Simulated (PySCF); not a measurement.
Cyanoketene, C3HNO.
Bonds: N1–C2 (triple), C2–C3, C3–C4 (double), C4–O5 (double). Hydrogens: H6 on C3.

The closed-shell ground state was solved at several levels (PySCF, density fitting, gas phase, non-relativistic). Isolated species at its PBE0-D3(BJ)/def2-TZVP geometry, gas phase.

```csv
level,basis functions,HOMO (eV),LUMO (eV),gap (eV),dipole (D)
B97-2/pcSseg-2,194,-7.67,-2.29,5.38,3.72
PBE0/pcSseg-2,194,-7.92,-2.22,5.70,3.74
wB97X-D/pcSseg-2,194,-9.70,-0.31,9.39,3.75
```

**Question.** Estimate the row for KT3/pcSseg-2, a basis of 194 functions; the other rows only guide the guess.

**Answer.** HOMO -6.77 eV, LUMO -3.30 eV, gap 3.47 eV, dipole 3.62 D.

**Question.** Over all these levels, which gives the widest orbital gap and which the narrowest?

**Answer.** wB97X-D/pcSseg-2 (range-separated hybrid) has the widest, 9.39 eV, and KT3/pcSseg-2 (GGA) the narrowest, 3.47 eV. From the narrowest to the widest the HOMO moves by -2.93 eV and the LUMO by +2.99 eV.

**Question.** In the pcSseg-2 basis, how does the gap go with the fixed share of exact exchange?

**Answer.** KT3 (0 %) 3.47 eV; B97-2 (21 %) 5.38 eV; PBE0 (25 %) 5.70 eV. Each rise in the share widens the gap here.

**Question.** How far do the dipole and the HOMO energy spread over the levels?

**Answer.** The dipole runs from 3.62 to 3.75 D (mean 3.71 D) and the HOMO from -9.70 to -6.77 eV.

Wall times with 6 atoms in the input: B97-2/pcSseg-2 NMR shielding, 18 s; PBE0/pcSseg-2 NMR shielding, 20 s; wB97X-D/pcSseg-2 NMR shielding, 23 s; KT3/pcSseg-2 NMR shielding, 26 s. They ran on one thread of Arm Neoverse N1. Each time covers all that its run computed. The hosts were shared with other jobs, which can slow a run.
